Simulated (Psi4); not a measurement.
**SiH2O2 (SMILES O[Si]O): CAM-B3LYP/aug-cc-pVDZ**

Aim: the vertical ionisation energy of SiH2O2 at CAM-B3LYP/aug-cc-pVDZ, from 2 runs. 

Program for the calculation: Psi4 1.11.

2 further runs of the same task are left out: 2 set aside as unsound or not needed.

### Step 1. The molecule

SiH2O2 has 5 atoms, charge 0, and is taken as a singlet. SMILES: `O[Si]O`. Geometry: relaxed at PBE0-D4/def2-TZVP. This is one conformer, not always the lowest.

Bond lengths: O1–Si2 1.642 Å, Si2–O3 1.663 Å, O1–H4 0.964 Å, O3–H5 0.960 Å. Angles: O1–Si2–O3 99.4°, Si2–O1–H4 117.5°, Si2–O3–H5 116.1°.

### Step 2. Energy and gradient at CAM-B3LYP/aug-cc-pVDZ

Contents of input.inp:

```
memory 2.2 GB

molecule geom {
  0 1
  O
  Si 1 1.642005
  O 2 1.662725 1 99.37596
  H 1 0.963717 2 117.47399 3 0.02945
  H 3 0.960061 2 116.05777 1 179.99842
  units angstrom
  symmetry c1
}

set basis aug-cc-pVDZ
set puream true
set e_convergence 1e-09
set d_convergence 1e-08
set scf_type pk
set dft_radial_points 99
set dft_spherical_points 590

energy_value, wavefunction = gradient("cam-b3lyp", return_wfn=True)
oeprop(wavefunction, "DIPOLE", "LOWDIN_CHARGES", "MULLIKEN_CHARGES")
```

The run is started by

```sh
$ psi4 -n 1 input.inp input.out
```

input.out:

```text
[...]
  Running in c1 symmetry.
[...]
  Nuclear repulsion =  103.646262034602145
[...]
  Multiplicity = 1
[...]
  Nalpha       = 16
  Nbeta        = 16
[...]
    Number of basis functions: 91
[...]
   @RKS iter   1:  -440.87663236499412   -4.40645e-01   9.95025e-03 DIIS/ADIIS
[...]
   @RKS iter  11:  -441.18553003953946   -3.63798e-12   3.27752e-09 DIIS
[...]
    Orbital Energies [Eh]
    ---------------------
    Doubly Occupied:
       1A    -66.258805     2A    -19.241661     3A    -19.234962
       4A     -5.397452     5A     -3.758375     6A     -3.756580
       7A     -3.752280     8A     -1.116713     9A     -1.087557
      10A     -0.649273    11A     -0.602401    12A     -0.483703
      13A     -0.452903    14A     -0.444400    15A     -0.408517
      16A     -0.314247
[...]
  @RKS Final Energy:  -441.18553003953946
   => Energetics <=
    Nuclear Repulsion Energy =            103.6462620346021453
    One-Electron Energy =                -815.6588936705959441
    Two-Electron Energy =                 299.9655540901568429
    DFT Exchange-Correlation Energy =     -29.1384524937025233
    Empirical Dispersion Energy =           0.0000000000000000
    VV10 Nonlocal Energy =                  0.0000000000000000
    Total Energy =                       -441.1855300395394579
[...]
  -Total Gradient:
     Atom            X                  Y                   Z
    ------   -----------------  -----------------  -----------------
       1        0.000009276612    -0.000508260965     0.021053887113
       2       -0.000006922672    -0.023724935551    -0.020655730554
       3        0.000002829127     0.019675136772    -0.000133100731
       4       -0.000005937872     0.002545879364     0.002348260666
       5        0.000000775856     0.002033514747    -0.002649409317
[...]
 Multipole Moments:
 ------------------------------------------------------------------------------------
     Multipole            Electronic (a.u.)      Nuclear  (a.u.)        Total (a.u.)
 ------------------------------------------------------------------------------------
 L = 1.  Multiply by 2.5417464519 to convert [e a0] to [Debye]
 Dipole X            :          0.0000919           -0.0003768           -0.0002849
 Dipole Y            :          1.1309140           -1.7127974           -0.5818834
 Dipole Z            :          0.5327514           -0.1443402            0.3884113
 Magnitude           :                                                    0.6996082
[...]
  Mulliken Charges: (a.u.)
   Center  Symbol    Alpha    Beta     Spin     Total
       1     O     4.27606  4.27606  0.00000 -0.55211
       2    SI     6.55281  6.55281  0.00000  0.89438
       3     O     4.27871  4.27871  0.00000 -0.55741
       4     H     0.44470  0.44470  0.00000  0.11060
       5     H     0.44772  0.44772  0.00000  0.10455
   Total alpha = 16.00000, Total beta = 16.00000, Total charge =  0.00000
  Lowdin Charges: (a.u.)
   Center  Symbol    Alpha    Beta     Spin     Total
       1     O     4.12103  4.12103  0.00000 -0.24206
[...]
```

Wall time 53 s (1 thread of Intel Xeon Platinum 8259CL at 2.50GHz (Skylake/Cascade Lake), shared host); peak memory 1.2 GiB.

### Step 3. The doublet cation: a single-point energy at UCAM-B3LYP/aug-cc-pVDZ

Contents of h2o2si.json:

```json
{
 "schema_name": "qcschema_input",
 "schema_version": 1,
 "molecule": {
  "schema_name": "qcschema_molecule",
  "schema_version": 2,
  "symbols": ["O", "Si", "O", "H", "H"],
  "geometry": [-2.72725274, -0.19955508, -0.51967468, -0.40062194, -1.49534028, 1.07279752, 1.95775627, 0.35432365, 0.12963521, -2.32795361, 1.22624328, -1.58000001, 3.59255834, -0.02475541, 0.8190073],
  "molecular_charge": 1,
  "molecular_multiplicity": 2,
  "fix_symmetry": "c1"
 },
 "driver": "energy",
 "model": {
  "method": "cam-b3lyp",
  "basis": "aug-cc-pVDZ"
 },
 "keywords": {
  "reference": "uks",
  "puream": true,
  "e_convergence": 1e-09,
  "d_convergence": 1e-08,
  "scf_type": "pk",
  "dft_radial_points": 99,
  "dft_spherical_points": 590,
  "maxiter": 100
 }
}
```

The run is started by

```sh
$ psi4 --qcschema h2o2si.json -n 1 --memory 2200MB
```

stdout:

```text
[...]
  Running in c1 symmetry.
[...]
  Nuclear repulsion =  103.646253707904961
[...]
  Multiplicity = 2
[...]
  Nalpha       = 16
  Nbeta        = 15
[...]
    Number of basis functions: 91
[...]
   @UKS iter   1:  -440.52691344753225   -9.09264e-02   9.48374e-03 DIIS/ADIIS
[...]
   @UKS iter  14:  -440.82685668284006   -5.51381e-12   4.52687e-09 DIIS
[...]
   @S^2 Observed:                7.543766284E-01
[...]
    Orbital Energies [Eh]
    ---------------------
    Alpha Occupied:
       1A    -66.606443     2A    -19.520401     3A    -19.488395
       4A     -5.738120     5A     -4.099109     6A     -4.097864
       7A     -4.095014     8A     -1.380635     9A     -1.340732
      10A     -0.913610    11A     -0.857323    12A     -0.760829
      13A     -0.707122    14A     -0.685820    15A     -0.654551
      16A     -0.638753
    Alpha Virtual:
      17A     -0.277438    18A     -0.195952    19A     -0.157601
      20A     -0.119613    21A     -0.093227    22A     -0.088689
      23A     -0.084776    24A     -0.053353    25A     -0.033855
[...]
  @UKS Final Energy:  -440.82685668284006
   => Energetics <=
    Nuclear Repulsion Energy =            103.6462537079049611
    One-Electron Energy =                -806.5844962414080328
    Two-Electron Energy =                 291.0591051375183724
    DFT Exchange-Correlation Energy =     -28.9477192868553992
    Empirical Dispersion Energy =           0.0000000000000000
    VV10 Nonlocal Energy =                  0.0000000000000000
    Total Energy =                       -440.8268566828400594
[...]
 Multipole Moments:
 ------------------------------------------------------------------------------------
     Multipole            Electronic (a.u.)      Nuclear  (a.u.)        Total (a.u.)
 ------------------------------------------------------------------------------------
 L = 1.  Multiply by 2.5417464519 to convert [e a0] to [Debye]
 Dipole X            :         -0.1853068            0.9827718            0.7974650
 Dipole Y            :         -1.8058340            1.2000747           -0.6057593
 Dipole Z            :          1.4167629           -0.7406014            0.6761615
 Magnitude           :                                                    1.2083415
[...]
```

The result, in JSON:

```text
{
 "driver": "energy",
 "model": {
  "method": "cam-b3lyp",
  "basis": "aug-cc-pVDZ"
 },
 "success": true,
 "return_result": -440.82685668284006,
 "properties": {
  "calcinfo_nbasis": 91,
  "calcinfo_nmo": 91,
  "calcinfo_nalpha": 16,
  "calcinfo_nbeta": 15,
  "calcinfo_natom": 5,
  "nuclear_repulsion_energy": 103.64625370790496,
  "return_energy": -440.82685668284006,
  "scf_one_electron_energy": -806.584496241408,
  "scf_two_electron_energy": 291.0591051375184,
  "scf_xc_energy": -28.9477192868554,
  "scf_dipole_moment": [0.7974650098689415, -0.6057593134559343, 0.6761614933573691],
  "scf_total_energy": -440.82685668284006,
  "scf_iterations": 14
 }
}
```

It took 43 s on 1 thread of Intel Xeon Platinum 8259CL at 2.50GHz (Skylake/Cascade Lake), shared host; peak memory 1.2 GiB.

### Step 4. What came out

Level: CAM-B3LYP/aug-cc-pVDZ.

| quantity | value |
| --- | --- |
| singlet SiH2O2: total energy | -441.18553 Eh |
| singlet SiH2O2: dipole moment | 1.78 D |
| singlet SiH2O2: HOMO energy | -8.55 eV |
| singlet SiH2O2: LUMO energy | -0.27 eV |
| singlet SiH2O2: HOMO–LUMO gap | 8.28 eV |
| singlet SiH2O2: largest force on an atom | 1.618 eV/Å |
| doublet cation: total energy | -440.82686 Eh |
| doublet cation: HOMO energy (highest over α and β) | -17.38 eV |
| doublet cation: LUMO energy (lowest over α and β) | -11.02 eV |
| doublet cation: ⟨S²⟩ | 0.754 |
| vertical ionisation energy (to the doublet cation) | 9.760 eV |

**Reading.** Removing an electron at fixed nuclei costs 9.76 eV (225 kcal/mol). The largest force (singlet SiH2O2) is 1.62 eV/Å: the shape isn't a stationary point for this species at this level. −ε(HOMO) before ionisation, 8.55 eV, is 1.21 eV below this ionisation energy. Mulliken charges (singlet SiH2O2) run from -0.56 on O3 to +0.89 on Si2; in a basis this large or diffuse they mean little.
